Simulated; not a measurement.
input.yaml

```yaml
crystal:
  lattice:
    - [-1.974244393, 1.9805260609, 1.5994654736]
    - [1.9805260609, -1.974244393, 1.5994654736]
    - [1.9682539214, 1.9682539214, -1.5918510367]
  atoms:
    - { symbol: Pa, position: [0.0, 0.0, 0.0] }
hamiltonian:
  xc: r2scan
  pseudopotentials:
    kind: paw
    paw:
      Pa: "pseudopotentials/Pa.paw"
basis:
  ecutwfc: 500
  fft_grid_basis: typed
kpoints:
  mp_grid: { grid: [2, 2, 2], shift: [0, 0, 0] }
magnetization:
  spin_polarized: false
scf:
  occupations: { method: fermi_dirac, width: 0.1 }
  lower_state_search: "off"
output:
  stress: true
```

and its output:

```
band count auto-derived: 16, from the close of a first SCF at 11 (N_el = 13.0; filled up to band 7; 11 by the electrons, moments and atoms)
Engine: dft, x86_64-unknown-linux-gnu
Pseudopotentials: kind: paw
Pseudopotential: Pa, paw, valence charge 13, recommended cutoff 500 eV (meta_gga) 
Functional definition: r2SCAN
  parameter k0 = 0.174
  parameter k1 = 0.065
  parameter a1 = 4.9479
  exchange = r2scan_x(k0 = k0, k1 = k1, a1 = a1)
  correlation = r2scan_c
Crystal: 1 atoms, lattice volume = 24.940 Å³
Basis set: ecut = 500 eV, 637 PW (Γ), exchange–correlation on 96×96×96 points (64 copies of the dense FFT grid, shifted against one another)
Bands: 11, of which v1, the nominal top of the filled ones, is band 7 counted from 1 (6 counted from 0)
Symmetry: 4 space group operations
Space group: C2/m (ITA 12), of the structure as read, at distance tolerance 2.9e-5 Å
k-points: 6 of 8
Non-local potential: Pa, projectors of the file, l = 0: 3, l = 1: 2, l = 2: 2, l = 3: 3
PAW form: soft (Blöchl's): semilocal exchange-correlation on the pseudo side does not see the compensation charge
PAW frozen core: Pa, regenerated for the run's functional (the file was generated under x = pbe(κ = 0.804, μ = 0.2195149727645171), c = pbe(β = 0.06672455060314922))
PAW one-centre angular grid: Pa, 2702 points (default); XC on 160 Gauss nodes
Initial density: superposition of atomic densities (chi_scale 0.1, normalization cell)
Initial wavefunctions: pseudopotential atomic-orbital guess
Functional: x = r2scan, c = r2scan; τ floored in thin density (d = 2e-4 eV/Å³)
SCF iter   1: F=-13660.184733 eV  HF=-13660.854180 eV  |F-HF|=6.69e-1  |Δ(HF+E_count)|=         —  Δρ=6.87e-2  dr2=1.27e0  dr2_τ=2.14e-2  ethr=3.10e-3  ⟨swp⟩=4.7  Hψ=344  notcnv=0
SCF iter   2: F=-13660.569977 eV  HF=-13660.548644 eV  |F-HF|=2.13e-2  |Δ(HF+E_count)|=   3.06e-1  Δρ=1.90e-2  dr2=6.05e-2  dr2_τ=1.09e-2  ethr=3.10e-3  ⟨swp⟩=2.8  Hψ=178  notcnv=0
SCF iter   3: F=-13660.573211 eV  HF=-13660.567421 eV  |F-HF|=5.79e-3  |Δ(HF+E_count)|=   1.88e-2  Δρ=7.37e-3  dr2=8.41e-3  dr2_τ=1.08e-4  ethr=4.65e-4  ⟨swp⟩=2.3  Hψ=93  notcnv=0
SCF iter   4: F=-13660.574071 eV  HF=-13660.574020 eV  |F-HF|=5.07e-5  |Δ(HF+E_count)|=   6.60e-3  Δρ=7.75e-4  dr2=1.10e-4  dr2_τ=6.85e-6  ethr=6.47e-5  ⟨swp⟩=2.2  Hψ=90  notcnv=0
SCF iter   5: F=-13660.574110 eV  HF=-13660.574097 eV  |F-HF|=1.27e-5  |Δ(HF+E_count)|=   7.72e-5  Δρ=2.55e-4  dr2=7.38e-6  dr2_τ=1.84e-7  ethr=8.43e-7  ⟨swp⟩=2.0  Hψ=107  notcnv=0
SCF iter   6: F=-13660.574113 eV  HF=-13660.574114 eV  |F-HF|=2.54e-7  |Δ(HF+E_count)|=   1.66e-5  Δρ=5.02e-5  dr2=5.26e-7  dr2_τ=4.12e-8  ethr=5.67e-8  ⟨swp⟩=2.0  Hψ=102  notcnv=0
SCF iter   7: F=-13660.574114 eV  HF=-13660.574114 eV  |F-HF|=4.95e-9  |Δ(HF+E_count)|=   1.00e-7  Δρ=1.42e-5  dr2=3.29e-8  dr2_τ=2.94e-9  ethr=7.69e-10  ⟨swp⟩=5.7  Hψ=342  notcnv=0
SCF 1, on 11 bands, converged in 7 iterations: F = -13660.574114 eV; the run's SCF on all bands comes behind
The result of the SCF on 11 bands, without forces or a stress, told ahead of the SCF on all bands, whose result is the run's:
SCF converged after 7 iterations
Free energy (F): -13660.574114 eV
Harris-Foulkes:  -13660.574114 eV  (|F-HF|=4.95e-9)
Internal energy: -13660.484213 eV  (E = F + TS)
E sigma→0 (E₀):  -13660.529163 eV
Entropy (-TS):   -0.089901 eV (-89.901 meV/atom)
Fermi energy:    20.400814 eV
--- Per-component energies (eV) ---
  E_band       = 53.856712
  E_kinetic    = 247.669496
  E_local      = -282.668164  (includes V_loc(G=0)·N_el)
  E_nonlocal   = 187.469113
  E_hartree    = 92.786178
  E_xc         = -221.169066
  E_vxc        = -196.577008  (∫ρ·V_xc dr)
  E_paw        = -12484.133076  (= ΣΔE_a)
  E_vpaw       = -97.993455  (= ΣTr[D̂ρ^β])
  E_aug_tail   = 0.000002  (compensation charges beyond the density's cutoff)
  E_vtau       = 10.383022  (kinetic-family band-sum trace: ∫τ·v_τ [+ j·A + Jᵃ·Aᵃ] dr)
  E_ewald      = -1200.635639
  E_core_change = 0.196945  (= ΣΔE_core)
  E_smearing   = -0.089901  (= −TS)
  E_closure    = 0.000000  (closes the sum)
  Σ components = -13660.574114   (vs F -13660.574114, Δ=0.00e0)
--- Band table (eV; the first three rows and the last of 6) ---
  k-point 0: bands = ["-22.8566", "2.9094", "2.9430", "3.5679", "15.4758", "19.8019", "19.8147", "19.8230", "21.0785", "22.3219", "22.3286"]
  k-point 1: bands = ["-22.3907", "-1.0159", "2.7247", "3.1847", "17.0512", "19.6717", "20.5805", "21.7906", "21.8185", "22.2666", "22.3024"]
  k-point 2: bands = ["-22.1910", "-0.9698", "1.7120", "2.5192", "16.4786", "18.0169", "20.4371", "21.3556", "21.6499", "22.2049", "22.5401"]
  k-point 5: bands = ["-21.9976", "-0.0895", "-0.0575", "1.8492", "15.9576", "16.7383", "21.1463", "21.5059", "21.5148", "22.1451", "22.6171"]
Bands: 16, of which v1, the nominal top of the filled ones, is band 7 counted from 1 (6 counted from 0)
Initial density: handed on by an earlier stage of this run
iter 1 solved again at ethr=3.78e-9 eV; its pass at ethr=3.10e-3 eV (dr2=4.92e-7 eV) is discarded
SCF iter   1: F=-13660.574113 eV  HF=-13660.574113 eV  |F-HF|=4.86e-9  |Δ(HF+E_count)|=         —  Δρ=1.42e-5  dr2=3.30e-8  dr2_τ=2.96e-9  ethr=3.78e-9  ⟨swp⟩=3.3  Hψ=814  notcnv=0
SCF iter   2: F=-13660.574114 eV  HF=-13660.574114 eV  |F-HF|=8.91e-9  |Δ(HF+E_count)|=   1.78e-7  Δρ=5.39e-6  dr2=2.38e-9  dr2_τ=3.23e-10  ethr=2.54e-10  ⟨swp⟩=5.8  Hψ=339  notcnv=0
SCF 2 converged in 2 iterations: F = -13660.574114 eV  dr2 = 2.38e-9
SCF converged after 9 iterations (7 of them on 11 bands)
Free energy (F): -13660.574114 eV
Harris-Foulkes:  -13660.574114 eV  (|F-HF|=8.91e-9)
Internal energy: -13660.484214 eV  (E = F + TS)
E sigma→0 (E₀):  -13660.529164 eV
Entropy (-TS):   -0.089900 eV (-89.900 meV/atom)
Fermi energy:    20.400736 eV
--- Per-component energies (eV) ---
  E_band       = 53.856069
  E_kinetic    = 247.669731
  E_local      = -282.669383  (includes V_loc(G=0)·N_el)
  E_nonlocal   = 187.469904
  E_hartree    = 92.786737
  E_xc         = -221.169104
  E_vxc        = -196.577049  (∫ρ·V_xc dr)
  E_paw        = -12484.133406  (= ΣΔE_a)
  E_vpaw       = -97.993743  (= ΣTr[D̂ρ^β])
  E_aug_tail   = 0.000002  (compensation charges beyond the density's cutoff)
  E_vtau       = 10.383032  (kinetic-family band-sum trace: ∫τ·v_τ [+ j·A + Jᵃ·Aᵃ] dr)
  E_ewald      = -1200.635639
  E_core_change = 0.196945  (= ΣΔE_core)
  E_smearing   = -0.089900  (= −TS)
  E_closure    = -0.000000  (closes the sum)
  Σ components = -13660.574114   (vs F -13660.574114, Δ=0.00e0)
--- Stress (GPa, compression-positive) ---
      -12.353856       0.208509      -0.517042
        0.208509     -12.353856      -0.517042
       -0.517035      -0.517035     -33.663523
  P = ⅓ Tr σ = -19.4571 GPa (-194.571 kbar)
--- Band table (eV; the first three rows and the last of 6) ---
  k-point 0: bands = ["-22.8567", "2.9093", "2.9429", "3.5679", "15.4757", "19.8018", "19.8146", "19.8230", "21.0784", "22.3218", "22.3285", "23.1094", "23.5938", "23.6082", "23.7396", "23.7843"]
  k-point 1: bands = ["-22.3908", "-1.0160", "2.7247", "3.1847", "17.0512", "19.6717", "20.5804", "21.7905", "21.8184", "22.2665", "22.3023", "22.7761", "22.9119", "23.5870", "25.5655", "26.4530"]
  k-point 2: bands = ["-22.1911", "-0.9699", "1.7119", "2.5192", "16.4786", "18.0169", "20.4370", "21.3555", "21.6498", "22.2048", "22.5400", "22.7383", "22.9283", "25.5379", "28.2842", "31.2891"]
  k-point 5: bands = ["-21.9976", "-0.0896", "-0.0576", "1.8492", "15.9576", "16.7383", "21.1462", "21.5058", "21.5148", "22.1450", "22.6170", "22.6226", "22.8814", "30.6344", "30.7064", "31.5308"]
```

Command:

```sh
dft run input.yaml --threads 2 --pin off --max-ram 5120MiB --backend cpu --events-out ev --progress --plain --runs-dir out
```

On 2 threads of Intel(R) Xeon(R) Platinum 8488C (Sapphire Rapids) (shared host) this took about 1.1 s of wall time and 1.7 s of CPU time, with 0.42 GiB at the peak.
